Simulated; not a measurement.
in.yaml

```yaml
crystal:
  periodic: [false, false, false]
  atoms:
    - {symbol: Ge, position_ang: [0.000000, 0.004847, 1.021232]}
    - {symbol: O, position_ang: [0.000000, -0.359730, -0.718378]}
    - {symbol: Si, position_ang: [0.000000, 0.137734, -2.282184]}
    - {symbol: H, position_ang: [0.000000, 1.522968, 1.396565]}
basis:
  gaussian: {orbitals: aug-cc-pVDZ}
magnetization: {spin_polarized: false, initial_magnetization: 3}
correlation: {active_space: {ras: {orbitals: [6, 3, 66], electrons: 15, max_holes: 2, max_particles: 2}, fixed_orbitals: true}}
output: {forces: true}
```

```sh
$ dft run in.yaml --threads 1 --pin off --events-out ev --progress --plain --max-ram 2393MiB
```

Output:

```
992 factors; integrals over basis functions are off by at most 6.6e-4 eV
mean field evaluation 1: about -66382.6167 eV, gradient 3.7e1 eV
mean field evaluation 2: about -66382.6186 eV, gradient 3.7e1 eV
mean field evaluation 4: about -66386.0750 eV, gradient 4.2e0 eV
mean field evaluation 8: about -66386.2027 eV, gradient 3.7e-3 eV
mean field evaluation 16: about -66386.0917 eV, gradient 1.2e-4 eV
mean field evaluation 32: about -66386.1698 eV, gradient 3.0e-1 eV
mean field -66386.20274658 eV, -2439.6479527524 hartree, gradient 3.8e-6 eV, S^2 3.750000; 7 other end points of the search recorded, 0 dependent functions left out
reference -66386.20274658 eV, -2439.6479527524 hartree; 29, 26 occupied and 66, 69 virtual orbitals, 992 factors
Error: with the densities for the forces the run needs 2.64 GiB of the host's memory, and 2.33 GiB are given
refused for memory
```

The run gave no result to rely on (out of memory).

Ran on 1 thread of AMD EPYC 7R43, shared host: 9 s wall, 0.23 GiB peak host memory.
